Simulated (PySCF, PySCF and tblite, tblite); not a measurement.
# C₅H₆: conformers and averaged spectra

Aim: find the conformers of C₅H₆ (`C=C=CC=C`), weigh them, and average their properties.

Computed with tblite 0.8.0 (tight binding) and PySCF 2.14.0 (DFT, with response routines of our own); each step states its level. Atoms count from 0 throughout.

### 1 The molecule as given

11 atoms, charge 0, multiplicity 1; geometry from: MMFF94s geometry.

Bonds of the start (Å): C0–C1 1.31, C0–H5 1.08, C0–H6 1.08, C1–C2 1.29, C2–C3 1.46, C2–H7 1.08, C3–C4 1.34, C3–H8 1.08, C4–H10 1.09, C4–H9 1.08.

### 2 GFN2-xTB relaxation, conformer 1

Job settings and geometry (Å):

```
{"job": {"xc": "GFN2-xTB", "basis": "xTB", "kind": "relax"}, "charge": 0, "multiplicity": 1}
C      2.522000    -0.284000    -0.528400
C      1.250200    -0.373600    -0.233600
C      0.004500    -0.480900     0.085000
C     -0.976000     0.477600    -0.413300
C     -2.280100     0.398000    -0.103900
H      3.184000     0.293100     0.092500
H      2.907900    -0.765500    -1.415600
H     -0.329300    -1.287400     0.722200
H     -0.610000     1.273500    -1.039700
H     -2.693400    -0.385000     0.522200
H     -2.974200     1.136900    -0.504500
```

On the command line:

```console
OMP_NUM_THREADS=1 python ens_run.py task.json out
```

This one command runs the whole study; its stages follow in the order run.

What it wrote:

```text
step      E/eV     max force
  0    -371.52372    2.070
  1    -371.50533    3.593
  2    -371.56121    0.287
  3    -371.56430    0.286
  4    -371.56718    0.126
  5    -371.56904    0.107
  6    -371.56987    0.092
  7    -371.57096    0.076
  8    -371.57134    0.049
  9    -371.57152    0.039
 10    -371.57152    0.039
 11    -371.57157    0.028
 12    -371.57168    0.028
 13    -371.57172    0.026
 14    -371.57177    0.030
 15    -371.57181    0.034
 16    -371.57185    0.024
 17    -371.57191    0.028
 18    -371.57198    0.029
 19    -371.57203    0.022
 20    -371.57207    0.022
 21    -371.57211    0.025
 22    -371.57214    0.022
 23    -371.57217    0.017
 24    -371.57220    0.012
 25    -371.57223    0.017
 26    -371.57226    0.022
 27    -371.57229    0.020
 28    -371.57231    0.019
 29    -371.57233    0.017
 30    -371.57235    0.015
 31    -371.57237    0.014
 32    -371.57239    0.016
 33    -371.57242    0.013
 34    -371.57244    0.014
 35    -371.57244    0.009
 36    -371.57245    0.004
```

Hardware: 1 thread of Arm Neoverse V2, shared host.

Relaxing gained 0.049 eV and moved the atoms by 0.03 Å on average (rms).

**GFN2-xTB relaxation, conformer 2**

Job settings and geometry (Å):

```
{"job": {"xc": "GFN2-xTB", "basis": "xTB", "kind": "relax"}, "charge": 0, "multiplicity": 1}
C     -2.085000     0.654200     0.346600
C     -1.094800    -0.161500     0.311400
C     -0.079900    -0.999800     0.300900
C      1.245800    -0.649100    -0.144800
C      1.656100     0.539100    -0.565900
H     -2.743000     0.768400    -0.519200
H     -2.293600     1.257400     1.225400
H     -0.242900    -2.015500     0.627000
H      1.972900    -1.474100    -0.092100
H      0.985000     1.392500    -0.636200
H      2.684800     0.691100    -0.879200
```

What it wrote:

```text
step      E/eV     max force
  0    -371.49013    1.110
  1    -371.48972    2.248
  2    -371.51225    0.239
  3    -371.51386    0.215
  4    -371.51527    0.128
  5    -371.51645    0.073
  6    -371.51688    0.058
  7    -371.51751    0.055
  8    -371.51780    0.040
  9    -371.51798    0.035
 10    -371.51798    0.035
 11    -371.51804    0.030
 12    -371.51819    0.070
 13    -371.51824    0.054
 14    -371.51830    0.026
 15    -371.51836    0.018
 16    -371.51840    0.018
 17    -371.51845    0.016
 18    -371.51847    0.013
 19    -371.51850    0.012
 20    -371.51851    0.010
 21    -371.51852    0.007
 22    -371.51852    0.005
 23    -371.51853    0.005
 24    -371.51853    0.004
```

Relaxing gained 0.028 eV and moved the atoms by 0.02 Å on average (rms).

### 3 DFT optimisation, start 1: PBE0-D3(BJ)/def2-SVP

Job settings and geometry (Å):

```
{"job": {"kind": "geom", "xc": "PBE0", "basis": "def2-SVP", "d3": "d3bj", "grid": 1, "maxiter": 40}, "charge": 0, "multiplicity": 1}
C      2.522970    -0.288517    -0.525959
C      1.268972    -0.377449    -0.227106
C     -0.000950    -0.455837     0.066966
C     -0.995670     0.483930    -0.411229
C     -2.114828     0.762225     0.247299
H      3.216044     0.270107     0.084065
H      2.937614    -0.775606    -1.395089
H     -0.354948    -1.259418     0.701712
H     -0.778919     0.963241    -1.356870
H     -2.347491     0.294988     1.190509
H     -2.836991     1.465097    -0.130433
```

What it wrote:

```text
step      E/eV     max force
  0     -5270.18985   0.6377
  1     -5270.28471   0.2337
  2     -5270.30306   0.5634
  3     -5270.31518   0.3127
  4     -5270.32459   0.1366
  5     -5270.32746   0.3306
  6     -5270.32794   0.1508
  7     -5270.32853   0.0652
  8     -5270.32865   0.0682
  9     -5270.32869   0.0476
 10     -5270.32872   0.0130
```

Run time: 24 s. Hardware: 1 thread of Arm Neoverse V2, shared host; peak memory 0.39 GiB.

Relaxing gained 0.139 eV and moved the atoms by 0.29 Å on average (rms).

### 4 DFT optimisation, start 2: PBE0-D3(BJ)/def2-SVP

Job settings and geometry (Å):

```
{"job": {"kind": "geom", "xc": "PBE0", "basis": "def2-SVP", "d3": "d3bj", "grid": 1, "maxiter": 40}, "charge": 0, "multiplicity": 1}
C     -2.085592     0.660299     0.341845
C     -1.087013    -0.159310     0.317615
C     -0.079784    -0.990643     0.295257
C      1.269034    -0.663234    -0.140382
C      1.820341     0.542944    -0.068923
H     -2.747444     0.778373    -0.502386
H     -2.309806     1.260487     1.210333
H     -0.243960    -2.010073     0.623650
H      1.834069    -1.492111    -0.546460
H      1.279722     1.384541     0.331301
H      2.825383     0.727893    -0.406652
```

What it wrote:

```text
step      E/eV     max force
  0     -5270.15621   0.6361
  1     -5270.21661   0.2036
  2     -5270.21137   0.5304
  3     -5270.21929   0.1531
  4     -5270.22155   0.0769
  5     -5270.22256   0.1391
  6     -5270.22352   0.1130
  7     -5270.22515   0.0540
  8     -5270.22577   0.0936
  9     -5270.22608   0.0753
 10     -5270.22632   0.0447
 11     -5270.22638   0.0159
```

It took 27 s on 1 thread of Arm Neoverse V2, shared host; peak memory 0.39 GiB.

Gain 0.070 eV; displacement 0.24 Å root mean square.

### 5 Shieldings, conformer 1: PBE0/pcSseg-1 in chloroform

Job settings and geometry (Å):

```
{"job": {"xc": "PBE0", "basis": "pcSseg-1", "solvent": "chloroform", "kind": "nmr", "pop": true}, "charge": 0, "multiplicity": 1}
C      2.544332    -0.377756    -0.618762
C      1.306692    -0.343495    -0.203507
C      0.057470    -0.305770     0.214840
C     -0.951679     0.619594    -0.286214
C     -2.219285     0.649918     0.145975
H      3.322972     0.225649    -0.138607
H      2.846465    -1.011719    -1.460236
H     -0.250969    -1.016827     0.992529
H     -0.624185     1.320036    -1.061827
H     -2.574509    -0.038606     0.919142
H     -2.941500     1.361737    -0.259468
```

What it wrote:

```text
coarse grid: 9152 points
cycle   1  E = -193.7359161248  dE =  5.134e-01  |g| = 2.987e-01  |ddm| = 3.175e+00
cycle   2  E = -193.7418113566  dE = -5.895e-03  |g| = 2.762e-01  |ddm| = 5.218e-01
cycle   3  E = -193.7615015145  dE = -1.969e-02  |g| = 4.902e-02  |ddm| = 2.281e-01
cycle   4  E = -193.7619777024  dE = -4.762e-04  |g| = 2.693e-02  |ddm| = 6.410e-02
cycle   5  E = -193.7621692958  dE = -1.916e-04  |g| = 3.714e-03  |ddm| = 2.155e-02
cycle   6  E = -193.7621725341  dE = -3.238e-06  |g| = 1.126e-03  |ddm| = 3.684e-03
final grid: 88272 points
cycle   7  E = -193.7931099744  dE = -1.589e-05  |g| = 5.776e-03  |ddm| = 2.987e-02
cycle   8  E = -193.7931092834  dE =  6.910e-07  |g| = 6.023e-03  |ddm| = 1.026e-02
cycle   9  E = -193.7931191217  dE = -9.838e-06  |g| = 1.227e-03  |ddm| = 5.562e-03
cycle  10  E = -193.7931195111  dE = -3.894e-07  |g| = 9.861e-05  |ddm| = 9.437e-04
cycle  11  E = -193.7931195125  dE = -1.460e-09  |g| = 6.625e-05  |ddm| = 1.338e-04
cycle  12  E = -193.7931195137  dE = -1.174e-09  |g| = 1.537e-05  |ddm| = 6.824e-05
cycle  13  E = -193.7931195138  dE = -5.423e-11  |g| = 5.905e-06  |ddm| = 1.522e-05
converged SCF energy = -193.7931195138

GIAO shielding tensors (ppm)
atom      isotropic    diamagn.    paramagn.     s11        s22        s33       span
  0 C      103.462     261.012    -157.550     13.769    129.578    167.038    153.269
  1 C      -43.242     263.966    -307.208    -68.048    -43.637    -18.042     50.006
  2 C       84.951     258.501    -173.550      6.189    102.173    146.491    140.301
  3 C       43.240     254.887    -211.648    -73.915     50.937    152.697    226.612
  4 C       60.762     254.424    -193.662    -48.173     71.032    159.428    207.601
  5 H       25.890      28.898      -3.008     24.150     24.473     29.046      4.895
  6 H       25.888      28.737      -2.849     24.151     24.466     29.048      4.897
  7 H       25.129      31.188      -6.058     23.087     24.848     27.453      4.366
  8 H       24.883      31.330      -6.447     23.300     23.599     27.749      4.449
  9 H       25.711      30.384      -4.673     22.888     25.142     29.103      6.215
 10 H       25.869      28.602      -2.733     23.279     25.048     29.279      6.000
```

It took 6.2 s on 1 thread of Arm Neoverse V2, shared host; peak memory 0.58 GiB.

In short: HOMO -6.72 eV, LUMO -0.75 eV; dipole 0.29 D.

### 6 Single-point energy, conformer 1: B3LYP/def2-TZVP in chloroform

Changed since step 5:

```diff
@@ -1,2 +1,2 @@
-{"job": {"xc": "PBE0", "basis": "pcSseg-1", "solvent": "chloroform", "kind": "nmr", "pop": true}, "charge": 0, "multiplicity": 1}
+{"job": {"xc": "B3LYP", "basis": "def2-TZVP", "solvent": "chloroform", "kind": "sp"}, "charge": 0, "multiplicity": 1}
 C      2.544332    -0.377756    -0.618762
```

What it wrote:

```text
coarse grid: 9152 points
cycle   1  E = -194.1091820948  dE =  4.741e-01  |g| = 3.791e-01  |ddm| = 2.631e+00
cycle   2  E = -194.1079738353  dE =  1.208e-03  |g| = 3.890e-01  |ddm| = 6.450e-01
cycle   3  E = -194.1479992280  dE = -4.003e-02  |g| = 5.342e-02  |ddm| = 3.303e-01
cycle   4  E = -194.1483133988  dE = -3.142e-04  |g| = 4.172e-02  |ddm| = 6.436e-02
cycle   5  E = -194.1487786853  dE = -4.653e-04  |g| = 5.504e-03  |ddm| = 2.804e-02
cycle   6  E = -194.1487855339  dE = -6.849e-06  |g| = 1.564e-03  |ddm| = 4.605e-03
final grid: 88272 points
cycle   7  E = -194.1424307120  dE = -3.288e-05  |g| = 5.155e-03  |ddm| = 7.608e-02
cycle   8  E = -194.1424264108  dE =  4.301e-06  |g| = 6.355e-03  |ddm| = 9.311e-03
cycle   9  E = -194.1424371589  dE = -1.075e-05  |g| = 1.339e-03  |ddm| = 5.096e-03
cycle  10  E = -194.1424376078  dE = -4.488e-07  |g| = 2.217e-04  |ddm| = 9.202e-04
cycle  11  E = -194.1424376178  dE = -1.002e-08  |g| = 9.715e-05  |ddm| = 2.137e-04
cycle  12  E = -194.1424376203  dE = -2.481e-09  |g| = 2.627e-05  |ddm| = 8.517e-05
cycle  13  E = -194.1424376204  dE = -1.620e-10  |g| = 1.068e-05  |ddm| = 2.448e-05
converged SCF energy = -194.1424376204
```

It took 5.8 s on 1 thread of Arm Neoverse V2, shared host; peak memory 0.77 GiB.

This run: HOMO -6.47 eV, LUMO -0.94 eV; dipole 0.29 D.

### 7 Shieldings, conformer 2: PBE0/pcSseg-1 in chloroform

Job settings and geometry (Å):

```
{"job": {"xc": "PBE0", "basis": "pcSseg-1", "solvent": "chloroform", "kind": "nmr", "pop": false}, "charge": 0, "multiplicity": 1}
C     -2.085000     0.679638     0.426846
C     -1.099737    -0.171301     0.323286
C     -0.099026    -1.020759     0.214872
C      1.304809    -0.671752    -0.038116
C      1.802984     0.563759    -0.168437
H     -2.667050     0.987072    -0.449449
H     -2.364977     1.113323     1.393698
H     -0.331125    -2.087172     0.321753
H      1.983917    -1.526747    -0.121062
H      1.163348     1.448552    -0.091024
H      2.866807     0.724552    -0.357170
```

What it wrote:

```text
coarse grid: 9152 points
cycle   1  E = -193.7307151007  dE =  5.096e-01  |g| = 3.036e-01  |ddm| = 3.158e+00
cycle   2  E = -193.7361669452  dE = -5.452e-03  |g| = 2.832e-01  |ddm| = 5.219e-01
cycle   3  E = -193.7571487276  dE = -2.098e-02  |g| = 4.149e-02  |ddm| = 2.361e-01
cycle   4  E = -193.7574392876  dE = -2.906e-04  |g| = 2.705e-02  |ddm| = 5.579e-02
cycle   5  E = -193.7576337100  dE = -1.944e-04  |g| = 4.142e-03  |ddm| = 2.132e-02
cycle   6  E = -193.7576376268  dE = -3.917e-06  |g| = 1.315e-03  |ddm| = 3.914e-03
final grid: 88272 points
cycle   7  E = -193.7889073482  dE = -1.671e-05  |g| = 5.941e-03  |ddm| = 3.027e-02
cycle   8  E = -193.7889062900  dE =  1.058e-06  |g| = 6.291e-03  |ddm| = 1.057e-02
cycle   9  E = -193.7889170554  dE = -1.077e-05  |g| = 1.127e-03  |ddm| = 5.520e-03
cycle  10  E = -193.7889173796  dE = -3.242e-07  |g| = 1.263e-04  |ddm| = 8.416e-04
cycle  11  E = -193.7889173825  dE = -2.884e-09  |g| = 7.601e-05  |ddm| = 1.521e-04
cycle  12  E = -193.7889173840  dE = -1.513e-09  |g| = 1.553e-05  |ddm| = 7.030e-05
cycle  13  E = -193.7889173840  dE = -5.485e-11  |g| = 5.538e-06  |ddm| = 1.590e-05
converged SCF energy = -193.7889173840

GIAO shielding tensors (ppm)
atom      isotropic    diamagn.    paramagn.     s11        s22        s33       span
  0 C      100.590     261.530    -160.939      6.149    128.949    166.672    160.523
  1 C      -40.837     265.531    -306.368    -62.180    -48.527    -11.803     50.377
  2 C       90.483     256.460    -165.977      6.937    112.008    152.504    145.567
  3 C       48.053     255.507    -207.454    -70.796     54.911    160.045    230.841
  4 C       59.240     256.229    -196.989    -60.322     69.497    168.544    228.866
  5 H       25.731      29.575      -3.844     24.040     24.197     28.955      4.915
  6 H       25.739      29.043      -3.304     24.058     24.197     28.963      4.905
  7 H       25.435      29.568      -4.133     22.842     26.297     27.166      4.325
  8 H       25.320      29.993      -4.673     23.678     24.789     27.495      3.817
  9 H       25.290      32.390      -7.099     22.762     24.038     29.071      6.309
 10 H       25.465      28.647      -3.183     22.743     25.005     28.646      5.903
```

It took 5.5 s on 1 thread of Arm Neoverse V2, shared host; peak memory 0.6 GiB.

Key values: HOMO -6.67 eV, LUMO -0.97 eV; dipole 0.24 D.

### 8 Single-point energy, conformer 2: B3LYP/def2-TZVP in chloroform

Changed since step 7:

```diff
@@ -1,2 +1,2 @@
-{"job": {"xc": "PBE0", "basis": "pcSseg-1", "solvent": "chloroform", "kind": "nmr", "pop": false}, "charge": 0, "multiplicity": 1}
+{"job": {"xc": "B3LYP", "basis": "def2-TZVP", "solvent": "chloroform", "kind": "sp"}, "charge": 0, "multiplicity": 1}
 C     -2.085000     0.679638     0.426846
```

What it wrote:

```text
coarse grid: 9152 points
cycle   1  E = -194.1036792074  dE =  4.713e-01  |g| = 3.836e-01  |ddm| = 2.605e+00
cycle   2  E = -194.1010308958  dE =  2.648e-03  |g| = 3.987e-01  |ddm| = 6.410e-01
cycle   3  E = -194.1435291978  dE = -4.250e-02  |g| = 4.386e-02  |ddm| = 3.515e-01
cycle   4  E = -194.1436721821  dE = -1.430e-04  |g| = 3.767e-02  |ddm| = 5.745e-02
cycle   5  E = -194.1440555357  dE = -3.834e-04  |g| = 6.326e-03  |ddm| = 2.750e-02
cycle   6  E = -194.1440645647  dE = -9.029e-06  |g| = 1.822e-03  |ddm| = 4.916e-03
final grid: 88272 points
cycle   7  E = -194.1377419429  dE = -3.424e-05  |g| = 5.441e-03  |ddm| = 7.706e-02
cycle   8  E = -194.1377367568  dE =  5.186e-06  |g| = 6.841e-03  |ddm| = 9.237e-03
cycle   9  E = -194.1377492445  dE = -1.249e-05  |g| = 1.269e-03  |ddm| = 5.067e-03
cycle  10  E = -194.1377496316  dE = -3.870e-07  |g| = 2.648e-04  |ddm| = 8.579e-04
cycle  11  E = -194.1377496462  dE = -1.462e-08  |g| = 1.176e-04  |ddm| = 2.407e-04
cycle  12  E = -194.1377496498  dE = -3.619e-09  |g| = 2.762e-05  |ddm| = 9.775e-05
cycle  13  E = -194.1377496500  dE = -1.846e-10  |g| = 7.814e-06  |ddm| = 2.579e-05
converged SCF energy = -194.1377496500
```

It took 5.7 s on 1 thread of Arm Neoverse V2, shared host; peak memory 0.79 GiB.

This run: HOMO -6.42 eV, LUMO -1.19 eV; dipole 0.23 D.

(Part 1 of 3 ends here.)
